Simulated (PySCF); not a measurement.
Consider 1-butene, `C=CCC` (C4H8). Coordinates in Å; atoms count from 1 in this order:
```
C     1.9082    0.3063    0.5698
C     0.6816    0.6737    0.1970
C    -0.2546   -0.1430   -0.6374
C    -1.5611   -0.4673    0.0812
H     2.3312   -0.6574    0.2662
H     2.5374    0.9521    1.1881
H     0.2983    1.6479    0.5305
H    -0.4839    0.4126   -1.5650
H     0.2478   -1.0732   -0.9505
H    -1.3746   -1.0602    0.9898
H    -2.2418   -1.0411   -0.5659
H    -2.0877    0.4506    0.3879
```

Energies: ωB97X-D3(BJ)/ma-def2-TZVP (PySCF, density fitting, integration grid level 2) on PBE0-D3(BJ)/def2-SVP structures. Thermal corrections: PBE0-D3(BJ)/def2-SVP frequencies, unscaled, ideal gas at 298.15 K and 1 bar, quasi-RRHO entropy.

(1) What are the vertical and the adiabatic ionisation energy for forming the radical cation?

(2) Where does the unpaired spin of the relaxed radical cation sit?

(3) What oxidation potential follows in acetonitrile (IEF-PCM), given that Fc+/Fc comes at 4.54 V absolute with this functional and basis?

(4) How far is −ε(HOMO) from the vertical value by ΔSCF?

## Answers

(1) 9.71 eV vertical and 9.37 eV adiabatic, the latter with zero-point energy.

(2) C1 (alkene carbon) 0.62, C2 (alkene carbon) 0.26, H (on C3) 0.08 (intrinsic atomic orbital populations).

(3) In the gas phase ΔG of oxidation is 9.344 eV, and solvation is -6.7 kJ/mol for the parent and -250.1 kJ/mol for the product, so the absolute potential is 6.82 V, or 2.28 V against Fc+/Fc. Fc+/Fc in acetonitrile, 4.54 V, is ωB97X-D3(BJ)/ma-def2-TZVP on PBE0-D3(BJ)/def2-SVP structures with GFN2-xTB thermal terms. Benchmark calculations put it near 5.0 V in acetonitrile and DMSO, so it is about 0.5 V low, and the value against it can read up to that much too high. The solvent is electrostatics only, on gas-phase structures; the absolute scale refers to an electron at rest in vacuum.

(4) −ε(HOMO) = 9.78 eV, which is 0.07 eV above the ΔSCF value.

Cost: the PySCF run behind this (12 atoms in its input) took 7 min on one thread of Arm Neoverse V1, with a peak memory of 0.73 GiB. The host was shared with other jobs, which can slow a run.
